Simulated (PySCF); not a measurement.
HLi, triplet, at the geometry of the source list (a higher spin typed on purpose: for a closed-shell molecule this is an excited state). Base run: PySCF with CAMB3LYP/3-21G.

Input for PySCF:
```python
from pyscf import gto, scf, dft

mol = gto.Mole()
mol.atom = '''
    Li    0.382700    0.116100   -0.559600
    H    -0.382700   -0.116100    0.559600
'''
mol.basis = '3-21g'
mol.charge = 0
mol.spin = 2
mol.verbose = 4
mol.build()

mf = dft.UKS(mol)
mf.xc = 'camb3lyp'
mf.kernel()
mf.analyze()
```

Variants of this job, named by their change:

```tsv
change	ΔE vs base (mEh)	fitting functions	dipole (D)	outcome
base	0.000	-	4.48	converged
auxbasis = autoaux	0.000	84	4.48	converged
auxbasis = def2-universal-jfit	-0.115	60	4.52	converged
auxbasis = def2-tzvp-ri	-0.171	54	4.53	converged
auxbasis = def2-svp-ri	-18.602	39	4.48	converged
only_dfj = on; auxbasis = def2-universal-jfit	-0.144	60	4.53	converged
auxbasis = cc-pvqz-jkfit	-	-	-	input refused
auxbasis = even-tempered beta=3.0	-0.041	41	4.48	converged
auxbasis = default (with mf = mf.density_fit())	-0.026	69	4.48	converged
auxbasis = cc-pvtz-jkfit	-	-	-	input refused
```

A fitting set is made for a task (jfit for Coulomb, jkfit for Coulomb and exchange, ri for correlation) and for a family of orbital bases.

Open shells are given as the SCF converged; they aren't shown to be the lowest states, and a large step between rows can be another state.

- auxbasis = cc-pvqz-jkfit: ended with `pyscf.lib.exceptions.BasisNotFoundError: Basis set not found for Li in cc-pvqz-jkfit`
- auxbasis = cc-pvtz-jkfit: ended with `pyscf.lib.exceptions.BasisNotFoundError: Basis set not found for Li in cc-pvtz-jkfit`
